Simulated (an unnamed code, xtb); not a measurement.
Zero-point energy: GFN2-xTB against CCSD(T) for 16 period-3 main-group species (kcal/mol; each level at its own relaxed geometries; xtb for GFN2-xTB; the unnamed code for the rest; where no basis is named, def2-TZVP; correlated levels with the program's default frozen cores; DFT functionals carry a dispersion term only where D3 is named; B3LYP without a tag has the VWN-RPA local term).

```tsv
species	quantity	GFN2-xTB
AlH2F, singlet	harmonic zero-point energy	9.12
[AlH(OH)]+, singlet	harmonic zero-point energy	12.07
CHCl, singlet	harmonic zero-point energy	6.90
[BClH]+, singlet	harmonic zero-point energy	7.55
[AlHF]+, singlet	harmonic zero-point energy	5.41
SiHCl, singlet	harmonic zero-point energy	4.60
PH3, singlet	harmonic zero-point energy	15.01
SiH(OH), singlet	harmonic zero-point energy	12.33
[SOF]+, singlet	harmonic zero-point energy	3.66
BH2Cl, singlet	harmonic zero-point energy	12.78
SiH4, singlet	harmonic zero-point energy	18.81
[HOSi]+, singlet	harmonic zero-point energy	8.03
AlH3, singlet	harmonic zero-point energy	10.80
[H3Si]+, singlet	harmonic zero-point energy	12.90
CH2Si, bonds 2 C–H, 1 C–Si (C2v), singlet	harmonic zero-point energy	13.88
PH5, singlet	harmonic zero-point energy	25.78
```

Q: In which direction, and by how much, should these GFN2-xTB values differ from CCSD(T)?

A: Over these rows GFN2-xTB lies above CCSD(T) in 2 and below it in 14. Mean signed difference -0.46 kcal/mol (median -0.32), mean absolute 0.50 kcal/mol. Range: -1.15 ([H3Si]+, singlet) to +0.24 (CH2Si, bonds 2 C–H, 1 C–Si (C2v), singlet); the mean absolute value is 4.3 % of the mean CCSD(T) value. Mean absolute difference of the other levels: B3LYP/6-31G* 0.12. Closest to frozen-core CCSD(T)/def2-TZVP on these rows: B3LYP/6-31G* (levels within 20 % of the best count alike).

```
species                                                      quantity  GFN2-xTB  B3LYP/6-31G*  CCSD(T)  GFN2-xTB − CCSD(T)
-----------------------------------------  --------------------------  --------  ------------  -------  ------------------
[H3Si]+, singlet                           harmonic zero-point energy     12.90         14.02    14.05               -1.15
PH5, singlet                               harmonic zero-point energy     25.78         26.54    26.94               -1.15
SiH4, singlet                              harmonic zero-point energy     18.81         19.66    19.77               -0.97
AlH3, singlet                              harmonic zero-point energy     10.80         11.59    11.73               -0.93
SiH(OH), singlet                           harmonic zero-point energy     12.33         13.08    13.16               -0.83
AlH2F, singlet                             harmonic zero-point energy      9.12          9.76     9.75               -0.63
BH2Cl, singlet                             harmonic zero-point energy     12.78         13.42    13.36               -0.58
[SOF]+, singlet                            harmonic zero-point energy      3.66          3.90     4.01               -0.35
SiHCl, singlet                             harmonic zero-point energy      4.60          4.79     4.88               -0.28
PH3, singlet                               harmonic zero-point energy     15.01         15.21    15.21               -0.20
[BClH]+, singlet                           harmonic zero-point energy      7.55          7.70     7.74               -0.19
CHCl, singlet                              harmonic zero-point energy      6.90          7.05     7.08               -0.18
[HOSi]+, singlet                           harmonic zero-point energy      8.03          8.11     8.21               -0.18
[AlHF]+, singlet                           harmonic zero-point energy      5.41          5.47     5.46               -0.05
[AlH(OH)]+, singlet                        harmonic zero-point energy     12.07         11.61    12.02               +0.04
CH2Si, bonds 2 C–H, 1 C–Si (C2v), singlet  harmonic zero-point energy     13.88         13.88    13.65               +0.24
```

CCSD(T) is a level with limits of its own, so these are differences from it and not errors. How the rows were picked: each rests on the lowest structure that CCSD(T) found for a species, here main-group singlets alone, and only if it has the bonds drawn (isomer and cluster sets apart). 29 such values of this class stand on points that pass the checks (modes over 15 cm⁻¹, clear bonding, no singlet with degenerate open orbitals and, where defined, T1 under 0.022 for singlets or 0.03 for open shells and <S²> within 0.1 of the pure value); d metals and atoms beyond krypton are not taken. For 25 of them GFN2-xTB reaches like points (same bonds, angles within 12°, torsions within 30°, angle sums at three-coordinate atoms within 8°) that pass too; the other 4 are left out, so the spread may be understated. These 16, one a species, are a random draw from those not tabulated elsewhere. Differences are taken before rounding.

CHCl, singlet, [SOF]+, singlet: The multiplicity was held at 1; other spin states were not compared, and one may lie lower.
CHCl, singlet, SiHCl, singlet, SiH(OH), singlet, [SOF]+, singlet, CH2Si, bonds 2 C–H, 1 C–Si (C2v), singlet: The log notes that the restricted HF determinant, a minimum among restricted ones, is lowered by spin polarisation, as is common in HF with low-lying triplets, stretched bonds or diradicals.
